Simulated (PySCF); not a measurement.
## Which functional comes closest?

Molecule: SMILES C=CPC, C$_{3}$H$_{7}$P.

Numbering as in the mapped SMILES `[CH2:1]=[CH:2][PH:3][CH3:4]`; H(Xn) means a hydrogen on atom n. Ha(C1) is cis to P3; Hb(C1) is trans to P3.

Geometry PBE0-D3(BJ)/def2-SVP throughout; GIAO in PySCF, gas phase, one conformer, non-relativistic; equivalent atoms averaged; basis pcSseg-2.

Reference values (measured; solution; Yu. Yu. Rusakov, I. L. Rusakova, Phys. Chem. Chem. Phys. 2023, supporting information (pecS-n basis sets for 31P)): δ(P3) = -80.5 ppm vs 85 % H3PO4. Computed shifts are taken against H3PO4, calculated as an isolated molecule at each level.

How do the functionals WP04, B97-2, BHandHLYP, CAM-B3LYP, wB97X-D, LC-wPBE perform against the reference? Times are CPU seconds on 1 thread of an Arm Neoverse V1, shared host.

Answers


```
functional                    kind     P3  abs. error P  core-s
      WP04           global hybrid  -37.9          42.6      21
     B97-2           global hybrid  -71.0           9.5      22
 BHandHLYP           global hybrid  -64.2          16.3      22
 CAM-B3LYP  range-separated hybrid  -68.9          11.6      35
   wB97X-D  range-separated hybrid  -78.3           2.2      33
   LC-wPBE  range-separated hybrid  -93.6          13.1      42
```

For ³¹P the closest is wB97X-D (2.2 ppm) and the furthest WP04 (42.6 ppm). One molecule is a small sample, and vibrational and solvent effects are absent from the calculation.
